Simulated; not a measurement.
The input, for the program:

```yaml
crystal:
  periodic: [false, false, false]
  atoms:
    - {symbol: O, position_ang: [-0.101302, 0.071000, 1.540263]}
    - {symbol: Ga, position_ang: [0.013370, 0.008775, -0.385321]}
    - {symbol: H, position_ang: [0.786965, -0.148596, 1.857862]}
    - {symbol: H, position_ang: [-0.103809, -1.585405, 0.347088]}
basis:
  gaussian: {orbitals: def2-SVP}
magnetization: {spin_polarized: false, initial_magnetization: 5}
hamiltonian: {xc: {name: r2SCAN}}
correlation: {method: ccsd_t, electrons: valence}
```

```sh
$ dft run in.yaml --threads 1 --pin off --events-out ev --progress --plain --max-ram 2393MiB
```

The program prints:

```
552 factors; integrals over basis functions are off by at most 1.3e-3 eV
mean field evaluation 1: about -54435.4336 eV, gradient 1.9e1 eV
mean field evaluation 2: about -54435.4291 eV, gradient 1.9e1 eV
mean field evaluation 4: about -54436.0007 eV, gradient 3.2e0 eV
mean field evaluation 8: about -54436.0505 eV, gradient 4.2e-1 eV
mean field evaluation 16: about -54436.0513 eV, gradient 2.5e-4 eV
mean field evaluation 32: about -54435.7666 eV, gradient 6.8e0 eV
mean field -54436.05130720 eV, -2000.4879874586 hartree, gradient 1.6e-6 eV, S^2 8.750000; 3 other end points of the search recorded, 0 dependent functions left out
10 core orbitals not correlated: weight in the atoms' cores, before any rotation towards them, 1.000 or more for the frozen orbitals, at most 0.000 for the correlated occupied ones
reference -54383.94613840 eV, -1998.5731578237 hartree; 13, 8 occupied and 33, 38 virtual orbitals, 552 factors
second order -9.38754320 eV of doubles, -0.72199737 eV of singles
cycle   1  -9.32204697 eV  change    7.7e-1 eV  update   9.2e-2
cycle   2  -9.70595597 eV  change   -3.8e-1 eV  update   3.7e-2
cycle   3  -9.77240006 eV  change   -6.6e-2 eV  update   1.5e-2
cycle   4  -9.77798572 eV  change   -5.6e-3 eV  update   8.5e-3
cycle   5  -9.77984380 eV  change   -1.9e-3 eV  update   5.0e-3
cycle   6  -9.78065236 eV  change   -8.1e-4 eV  update   2.2e-3
cycle   7  -9.78005900 eV  change    5.9e-4 eV  update   1.1e-3
cycle   8  -9.78029263 eV  change   -2.3e-4 eV  update   7.2e-4
cycle   9  -9.78029688 eV  change   -4.2e-6 eV  update   5.5e-4
cycle  10  -9.78015256 eV  change    1.4e-4 eV  update   4.5e-4
cycle  11  -9.78068987 eV  change   -5.4e-4 eV  update   3.3e-4
cycle  12  -9.78042607 eV  change    2.6e-4 eV  update   1.7e-4
cycle  13  -9.78064465 eV  change   -2.2e-4 eV  update   7.0e-5
cycle  14  -9.78056473 eV  change    8.0e-5 eV  update   2.7e-5
cycle  15  -9.78057108 eV  change   -6.3e-6 eV  update   1.1e-5
perturbative correction -0.29775432 eV, -0.0109422695 hartree
Total energy: -54394.02446381 eV, -1998.9435294509 hartree
```

Ran on 1 thread of Intel Xeon Platinum 8375C, shared host: 9.5 s wall, 0.18 GiB peak host memory.
